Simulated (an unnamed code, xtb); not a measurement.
## Two structures of C2H2FS+

We compare X, `FCC#[S+]`, a singlet, with Y, a singlet given by its coordinates. Both are isolated ions in the gas phase, relaxed with B3LYP/6-31G*.

X (Å):

```tsv
atom	x (Å)	y (Å)	z (Å)
C	-0.2331	-0.2774	-1.3256
C	-0.4714	0.8103	-0.3639
F	-1.5010	0.4418	0.4445
S	-0.0333	-1.4105	-2.2779
H	0.4550	0.9763	0.2102
H	-0.7074	1.7277	-0.9278
```

Y (Å):

```xyz
6

C     0.4652   -0.3225   -0.1181
C     1.2631    0.6294    0.6059
F    -0.4796   -0.3546   -0.9638
S     1.4127   -1.3416    0.7189
H     2.1083    1.1144    0.1161
H     0.8649    1.0997    1.5057
```

Close contacts (Å): C1–C2 1.44, C1–F3 1.27, C1–S4 1.62, C2–S4 1.98, C2–H5 1.09, C2–H6 1.09.

Which of the two would you expect CCSD(T)/def2-TZVPP electronic energies to favour?

Structure X; the calculation gives E(Y) − E(X) = +53.6 kJ/mol.

Level by level:

```tsv
level	geometry	E(Y) − E(X) (kJ/mol)	departure from the last row (kJ/mol)	job, with rough time for the two
GFN2-xTB	GFN2-xTB	+48.1	−5.5	optimisation
HF/STO-3G	GFN2-xTB	+32.7	−20.9	single point, 0.75 s
r2SCAN-D4/def2-SVP	GFN2-xTB	+26.7	−27.0	single point, 6.9 s
B3LYP/6-31G*	B3LYP/6-31G*	+35.6	−18.1	optimisation, 80 s
HF/def2-TZVPP	B3LYP/6-31G*	+66.6	+12.9	part of the CCSD(T) run
MP2/def2-TZVPP	B3LYP/6-31G*	+58.1	+4.5	part of the CCSD(T) run
CCSD(T)/def2-TZVPP	B3LYP/6-31G*	+53.6		single point, 2.5 min
```

None of the levels shown reverses the order. The largest departure from CCSD(T)/def2-TZVPP is that of r2SCAN-D4/def2-SVP, 27.0 kJ/mol.

With harmonic frequencies from B3LYP/6-31G* (ideal gas, rigid rotor, one conformer each, 600 K, 1 atm): the zero-point term adds +0.4 kJ/mol; ΔH is +53.6 and ΔG +57.5 kJ/mol.

The correlated steps freeze 8 core orbitals. Run with the unnamed code, xtb 6.7.1; the last row on 1 thread of AMD EPYC (Zen 3) on a shared host.

Wall time of the runs with 6 atoms in the input: unnamed code (10 runs), 0.37 s to 2.2 min each. They ran on one thread of AMD EPYC (Zen 3). The times give a sense of scale. The machines were shared with other jobs. The unnamed code was a development build.
